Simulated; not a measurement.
# One shape, several levels: the pair S···S22−

We compute a comparison of 6 runs (B3LYP/STO-3G, BHLYP/STO-3G, BLYP/STO-3G, revPBE/STO-3G, wB97M-V/STO-3G, UMP2/STO-3G) of the pair S···S22−. 

The calculation is run with an electronic-structure code.

4 further runs of the same task are left out: 4 that didn't finish.

### Step 1. The molecule

[S3]2− has 3 atoms, charge -2, and is taken as a singlet. The S2–S1 distance was set to 3.043 Å, away from the relaxed value.

Bond lengths: S2–S3 2.028 Å. A long bond or contact: S1–S2 3.043 Å.

### Step 2. The energy at B3LYP/STO-3G (run 1)

input.yaml reads:

```yaml
crystal:
  periodic: [false, false, false]
  atoms:
    - {symbol: S, position_ang: [1.273158, -0.553804, 2.312272]}
    - {symbol: S, position_ang: [-0.405490, 0.630300, 0.067980]}
    - {symbol: S, position_ang: [-0.308100, -0.471200, -1.632130]}
basis:
  gaussian:
    orbitals: STO-3G
total_charge: -2
hamiltonian:
  xc: {name: B3LYP}
accuracy: high
```

Started as:

```
$ dft run input.yaml --threads 1 --pin off --max-ram 2610MiB --events-out events.jsonl --progress --plain --runs-dir runs
```

Standard output:

```text
Warning: RAYON_NUM_THREADS=1 ignored (pool sized by the plan → 1); use --threads N
Functional definition: B3LYP
  name "B3LYP"
  parameter a0 = 0.2
  parameter ax = 0.72
  parameter ac = 0.81
  exchange = (1 - a0 - ax)*slater_x + ax*b88_x + a0*exact_x
  correlation = (1 - ac)*vwn_rpa_c + ac*lyp_c
454 factors; integrals over basis functions are off by at most 1.4e-8 eV
mean field evaluation 1: about -32119.7771 eV, gradient 2.3e1 eV
mean field evaluation 2: about -32052.3646 eV, gradient 2.6e1 eV
mean field evaluation 4: about -32117.6050 eV, gradient 1.9e1 eV
mean field evaluation 8: about -32128.7272 eV, gradient 7.3e-2 eV
mean field -32128.72726026 eV, -1180.7089491809 hartree, gradient 1.2e-8 eV, S^2 0.000000; 0 other end points of the search recorded, 0 dependent functions left out
reference -32128.72728943 eV, -1180.7089502531 hartree; 25, 25 occupied and 2, 2 virtual orbitals, 454 factors
Total energy: -32128.72728943 eV, -1180.7089502531 hartree
```

Run time: 1.4 s. Hardware: 1 thread of Arm Neoverse V1, shared host; peak memory 0.098 GiB.

### Step 3. A single-point energy at BHLYP/STO-3G (run 2)

input.yaml: that of step 2 with these lines changed.

```diff
@@ -11,3 +11,3 @@
 hamiltonian:
-  xc: {name: B3LYP}
+  xc: {name: BHLYP}
 accuracy: high
```

Started as:

```
$ dft run input.yaml --threads 1 --pin off --max-ram 2610MiB --events-out events.jsonl --progress --plain --runs-dir runs
```

Standard output:

```text
Warning: RAYON_NUM_THREADS=1 ignored (pool sized by the plan → 1); use --threads N
Functional definition: BHLYP
  name "BHLYP"
  parameter a = 0.5
  exchange = (1 - a)*b88_x + a*exact_x
  correlation = lyp_c
454 factors; integrals over basis functions are off by at most 1.4e-8 eV
mean field evaluation 1: about -32120.6213 eV, gradient 2.1e1 eV
mean field evaluation 2: about -32055.5683 eV, gradient 3.2e1 eV
mean field evaluation 4: about -32120.3415 eV, gradient 2.0e1 eV
mean field evaluation 8: about -32128.9759 eV, gradient 8.5e-2 eV
mean field -32128.97597873 eV, -1180.7180894162 hartree, gradient 1.5e-8 eV, S^2 0.000000; 0 other end points of the search recorded, 0 dependent functions left out
reference -32128.97599878 eV, -1180.7180901530 hartree; 25, 25 occupied and 2, 2 virtual orbitals, 454 factors
Total energy: -32128.97599878 eV, -1180.7180901530 hartree
```

Run time: 1.4 s. Hardware: 1 thread of Arm Neoverse V1, shared host; peak memory 0.098 GiB.

Runs 3 to 5 aren't shown in full; the table further down has their settings and results.

### Step 4. A single-point energy at UMP2/STO-3G (run 6)

molecule.yaml reads:

```yaml
basis:
  gaussian: {orbitals: STO-3G}
crystal:
  periodic: [false, false, false]
  atoms:
    - {symbol: S, position_ang: [1.273158, -0.553804, 2.312272]}
    - {symbol: S, position_ang: [-0.405490, 0.630300, 0.067980]}
    - {symbol: S, position_ang: [-0.308100, -0.471200, -1.632130]}
total_charge: -2
magnetization: {spin_polarized: true, initial_magnetization: 0}
correlation: {method: mp2, frozen_orbitals: {S: 5}}
accuracy: high
```

Started as:

```
$ dft run molecule.yaml --threads 1 --pin off --max-ram 2610MiB --events-out events.jsonl --progress --plain --runs-dir runs
```

Standard output:

```text
Warning: RAYON_NUM_THREADS=1 ignored (pool sized by the plan → 1); use --threads N
Functional definition: HF
  name "HF"
  exchange = exact_x
  correlation = 0
454 factors; integrals over basis functions are off by at most 1.4e-8 eV
mean field evaluation 1: about -32069.3970 eV, gradient 1.3e1 eV
mean field evaluation 2: about -32069.4375 eV, gradient 1.3e1 eV
mean field evaluation 4: about -32076.9283 eV, gradient 3.3e0 eV
mean field evaluation 8: about -32077.1997 eV, gradient 4.0e-4 eV
mean field evaluation 16: about -32077.2754 eV, gradient 5.1e-1 eV
mean field evaluation 32: about -32077.5540 eV, gradient 1.8e0 eV
mean field evaluation 64: about -32078.8537 eV, gradient 5.1e-1 eV
mean field evaluation 96: about -32078.6295 eV, gradient 5.5e-8 eV
mean field evaluation 128: about -32078.9604 eV, gradient 7.2e-1 eV
mean field evaluation 160: about -32078.8580 eV, gradient 4.1e-3 eV
mean field evaluation 192: about -32073.4115 eV, gradient 3.2e0 eV
mean field evaluation 224: about -32079.1230 eV, gradient 1.1e-3 eV
mean field -32079.11757552 eV, -1178.8858268935 hartree, gradient 1.9e-8 eV, S^2 0.910849; 24 other end points of the search recorded, 0 dependent functions left out
15 core orbitals not correlated: weight in the atoms' cores, before any rotation towards them, 1.000 or more for the frozen orbitals, at most 0.000 for the correlated occupied ones
reference -32079.11757552 eV, -1178.8858268935 hartree; 10, 10 occupied and 2, 2 virtual orbitals, 454 factors
second order -0.70094171 eV of doubles, -0.00000000 eV of singles
Total energy: -32079.81851723 eV, -1178.9115860260 hartree
```

It took 2.4 s on 1 thread of Arm Neoverse V1, shared host.

### Step 5. The series

```tsv
run	level	frozen core orbitals	energy (Eh)	wall time
1	B3LYP/STO-3G	–	-1180.708950	1.4 s
2	BHLYP/STO-3G	–	-1180.718090	1.4 s
3	BLYP/STO-3G	–	-1180.589255	1.9 s
4	revPBE/STO-3G	–	-1180.494843	1.8 s
5	wB97M-V/STO-3G	–	-1180.800985	21 s
6	UMP2/STO-3G	15	-1178.911586	2.4 s
```

### Step 6. Results

| quantity | value |
| --- | --- |
| run 6: total energy | -1178.91159 Eh |
| run 6: correlation energy (15 core orbitals frozen) | -25.8 mEh |
| run 6: ⟨S²⟩ of the reference determinant | 0.911 |

What this shows: Totals of different functionals can't be ranked against each other. In runs 1, 2, 3, 4, 5, 6 the basis is minimal, so the values are rough. Spin contamination of the reference: run 6 ⟨S²⟩ = 0.91. Where it is this large, the reference is a mixture of spin states, and values that rest on it are in doubt. All runs together took 30 s, the longest 21 s.
